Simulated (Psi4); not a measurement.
**One shape, several levels: [BH4]− (SMILES [H][B-]([H])([H])[H])**

Wanted: a comparison of 3 runs (HF/3-21G, HF/def2-SVP, CISDT/6-31G*) of [BH4]−. 

The calculation is run with Psi4 1.11.

7 further runs of the same task are left out: 3 that didn't finish, 4 set aside as unsound or not needed.

**1. Starting point**

The species is [BH4]− (5 atoms), meant as a singlet with charge -1. SMILES: `[H][B-]([H])([H])[H]`. Geometry: relaxed at GFN2-xTB.

Bond lengths: B1–H2 1.229 Å, B1–H3 1.229 Å, B1–H4 1.229 Å, B1–H5 1.229 Å. Angles: H2–B1–H3 109.5°, H2–B1–H4 109.5°, H2–B1–H5 109.5°, H3–B1–H4 109.5°, H3–B1–H5 109.5°, H4–B1–H5 109.5°.

**2. A single-point energy at HF/3-21G (run 1)**

File calc.inp:

```
memory 1600 MB

molecule {
  -1 1
  B      0.000000    -0.000190    -0.000050
  H      0.011880    -0.020580     1.229120
  H      1.154650     0.011840    -0.420810
  H     -0.587600     1.007810    -0.387560
  H     -0.578930    -0.998880    -0.420690
  symmetry c1
  no_reorient
  no_com
}

set puream true
set e_convergence 1e-09
set d_convergence 1e-08
set scf_type pk

E, wfn = energy("scf/3-21G", return_wfn=True)
```

Launch:

```
psi4 -n 1 calc.inp calc.out
```

calc.out:

```text
[...]
  Running in c1 symmetry.
[...]
  Nuclear repulsion =   10.192673175633665
[...]
  Multiplicity = 1
[...]
  Nalpha       = 5
  Nbeta        = 5
[...]
    Number of basis functions: 17
[...]
   @RHF iter   1:   -26.76330268887791   -6.53391e-01   1.52685e-02 ADIIS/DIIS
[...]
   @RHF iter   8:   -26.81273439843351   -1.77636e-13   7.16317e-10 DIIS
[...]
    Orbital Energies [Eh]
    ---------------------
    Doubly Occupied:
       1A     -7.220781     2A     -0.434738     3A     -0.170556
       4A     -0.170453     5A     -0.170403
[...]
  @RHF Final Energy:   -26.81273439843351
   => Energetics <=
    Nuclear Repulsion Energy =             10.1926731756336650
    One-Electron Energy =                 -57.6769537933782175
    Two-Electron Energy =                  20.6715462193110397
    Total Energy =                        -26.8127343984335127
[...]
 Multipole Moments:
 ------------------------------------------------------------------------------------
     Multipole            Electronic (a.u.)      Nuclear  (a.u.)        Total (a.u.)
 ------------------------------------------------------------------------------------
 L = 1.  Multiply by 2.5417464519 to convert [e a0] to [Debye]
 Dipole X            :          0.0000292           -0.0000000            0.0000292
 Dipole Y            :          0.0008861           -0.0014362           -0.0005501
 Dipole Z            :          0.0000164           -0.0003590           -0.0003426
 Magnitude           :                                                    0.0006487
[...]
```

Wall time 2.5 s (1 thread of Intel Xeon Platinum 8259CL at 2.50GHz (Skylake/Cascade Lake), shared host); peak memory 0.18 GiB.

**3. The energy at HF/def2-SVP (run 2)**

File input.in:

```
memory 1600 MB

molecule molecule1 {
  -1 1
  B      0.000000    -0.000190    -0.000050
  H      0.011880    -0.020580     1.229120
  H      1.154650     0.011840    -0.420810
  H     -0.587600     1.007810    -0.387560
  H     -0.578930    -0.998880    -0.420690
  symmetry c1
  no_reorient
  no_com
}

set globals {
  basis def2-SVP
  puream true
  e_convergence 1e-09
  d_convergence 1e-08
  scf_type pk
}

energy_value, wavefunction = energy("scf", return_wfn=True)
oeprop(wavefunction, "MAYER_INDICES", "QUADRUPOLE", "DIPOLE", title="SCF")
print_variables()
```

Launch:

```
psi4 -n 1 input.in input.out
```

input.out:

```text
[...]
  Running in c1 symmetry.
[...]
  Nuclear repulsion =   10.192673175633665
[...]
  Multiplicity = 1
[...]
  Nalpha       = 5
  Nbeta        = 5
[...]
    Number of basis functions: 34
[...]
   @RHF iter   1:   -26.88235251111857   -5.92636e-01   8.60458e-03 DIIS/ADIIS
[...]
   @RHF iter   8:   -26.95384966736098   -1.44951e-12   2.67792e-09 DIIS
[...]
    Orbital Energies [Eh]
    ---------------------
    Doubly Occupied:
       1A     -7.288076     2A     -0.437498     3A     -0.181676
       4A     -0.181574     5A     -0.181524
[...]
  @RHF Final Energy:   -26.95384966736098
   => Energetics <=
    Nuclear Repulsion Energy =             10.1926731756336650
    One-Electron Energy =                 -57.7523512944264965
    Two-Electron Energy =                  20.6058284514318544
    Total Energy =                        -26.9538496673609771
[...]
 Multipole Moments:
 ------------------------------------------------------------------------------------
     Multipole            Electronic (a.u.)      Nuclear  (a.u.)        Total (a.u.)
 ------------------------------------------------------------------------------------
 L = 1.  Multiply by 2.5417464519 to convert [e a0] to [Debye]
 Dipole X            :          0.0000343           -0.0000000            0.0000343
 Dipole Y            :          0.0007732           -0.0014362           -0.0006630
 Dipole Z            :         -0.0000470           -0.0003590           -0.0004060
 Magnitude           :                                                    0.0007782
 L = 2.  Multiply by 1.3450342976 to convert [e a0^2] to [Debye ang]
 Quadrupole XX       :        -18.1748218            7.1913799          -10.9834419
 Quadrupole XY       :          0.0030302           -0.0017177            0.0013125
[...]
```

Run time: 2.4 s. Hardware: 1 thread of Intel Xeon Platinum 8259CL at 2.50GHz (Skylake/Cascade Lake), shared host; peak memory 0.18 GiB.

**4. The energy at CISDT/6-31G(d) (Cartesian functions) (run 3)**

File job.in:

```
memory 1.6 GB

molecule {
  -1 1
  B      0.00000000    -0.00035905    -0.00009449
  H      0.02244995    -0.03889056     2.32270017
  H      2.18197227     0.02237436    -0.79521565
  H     -1.11040307     1.90448489    -0.73238226
  H     -1.09401915    -1.88760963    -0.79498888
  units bohr
}

set {
  basis       6-31G*
  scf_type    pk
  freeze_core true
}

e_tot = energy('cisdt')
```

Launch:

```
psi4 -i job.in -o job.out -n 1
```

job.out:

```text
[...]
  Running in c1 symmetry.
[...]
  Nuclear repulsion =   10.192673180337890
[...]
  Multiplicity = 1
[...]
  Nalpha       = 5
  Nbeta        = 5
[...]
    Number of basis functions: 23
[...]
   @RHF iter   1:   -26.90684492029835   -6.24042e-01   1.17133e-02 DIIS/ADIIS
[...]
   @RHF iter   8:   -26.96480178145310   -2.13873e-12   2.14989e-09 DIIS
[...]
    Orbital Energies [Eh]
    ---------------------
    Doubly Occupied:
       1A     -7.264925     2A     -0.432628     3A     -0.172488
       4A     -0.172384     5A     -0.172334
[...]
  @RHF Final Energy:   -26.96480178145310
[...]
 Multipole Moments:
 ------------------------------------------------------------------------------------
     Multipole            Electronic (a.u.)      Nuclear  (a.u.)        Total (a.u.)
 ------------------------------------------------------------------------------------
 L = 1.  Multiply by 2.5417464519 to convert [e a0] to [Debye]
 Dipole X            :          0.0000317            0.0000000            0.0000317
 Dipole Y            :         -0.0015988            0.0007126           -0.0008862
 Dipole Z            :         -0.0006417            0.0001950           -0.0004467
 Magnitude           :                                                    0.0009929
[...]
   ==> Energetics <==
    SCF energy =          -26.964801781453097
    Total CI energy =     -27.086901683728030
[...]
```

Wall time 6.3 s (1 thread of Intel Xeon Platinum 8259CL at 2.50GHz (Skylake/Cascade Lake), shared host); peak memory 0.22 GiB.

**5. All runs side by side**

```csv
run,level,Cartesian functions,frozen core orbitals,energy (Eh),HOMO energy (eV),LUMO energy (eV),HOMO–LUMO gap (eV),wall time
1,HF/3-21G,no,0,-26.812734,-4.64,15.18,19.82,2.5 s
2,HF/def2-SVP,no,0,-26.953850,-4.94,13.10,18.04,2.4 s
3,CISDT/6-31G* (Cartesian functions),yes,1,-27.086902,-4.69,15.04,19.72,6.3 s
```

**6. Outcome**

| quantity | value |
| --- | --- |
| run 3: total energy | -27.08690 Eh |
| run 3: HOMO energy (Hartree–Fock orbitals) | -4.69 eV |
| run 3: LUMO energy (Hartree–Fock orbitals) | 15.04 eV |
| run 3: HOMO–LUMO gap (to an unbound level, set by the basis) | 19.72 eV |
| run 3: correlation energy (1 core orbital frozen) | -122.1 mEh |

All runs together took 11 s, the longest 6.3 s.
